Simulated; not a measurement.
Relaxing YGe2

Theory: DFT PBE, scalar-relativistic, plane waves, PAW. Cutoff 420 eV, Γ-centred k mesh, Gaussian smearing, no spin polarisation in the final step.

YGe2 was placed on the CaCl2 structure type (Pnnm, No. 58), with Y in place of Ca, Ge in place of Cl, at a guessed volume.

```
Y Ge
1.0
     5.81686    0.00000    0.00000
     0.00000    5.99398    0.00000
     0.00000    0.00000    3.91519
Y Ge
2 4
Cartesian
  2.9084 2.9970 1.9576
  0.0000 0.0000 0.0000
  1.3088 4.9450 1.9576
  4.2172 4.0459 0.0000
  4.5081 1.0489 1.9576
  1.5996 1.9480 0.0000
```

Cell and atoms relax at zero pressure; the relaxation can't lower the symmetry of the start. After a coarse first stage the cell is made exact in the group found at 0.06 Å.

Energies over the elements count from the elements' standard structures at the same level, with no empirical corrections.

(1) Describe the relaxed structure.

(2) What are its volume, energy, density and gap?

Results:

(1) It ends in Immm (No. 71). Conventional cell: a = 4.385 Å, b = 5.565 Å, c = 6.359 Å. Around Y lie 8 Ge at 2.95–3.03 Å; Ge is coordinated by 1 Ge at 2.40 Å.

```
Y Ge
1.0
    -2.19260    2.78227    3.17944
     2.19260   -2.78227    3.17944
     2.19260    2.78227   -3.17944
Y Ge
1 2
Direct
  0.00000 0.00000 0.00000
  0.31111 0.81111 0.50000
  0.68889 0.18889 0.50000
```

(2) The volume per atom is 25.86 Å³. The density is 5.01 g/cm³, the energy over the elements is -0.24 eV/atom and the gap on the 14×14×14 mesh is 0 eV (a metal).

The final run used a 14×14×14 mesh on its 3-atom cell and 0.10 eV smearing. The k mesh leaves about 4 meV/atom of noise in metals. A structure relaxed within its symmetry needn't be a true minimum.

Cost: 3 runs of about 8.2 core-minutes in all, on Intel Xeon Platinum 8259CL (Skylake/Cascade Lake) (shared hosts).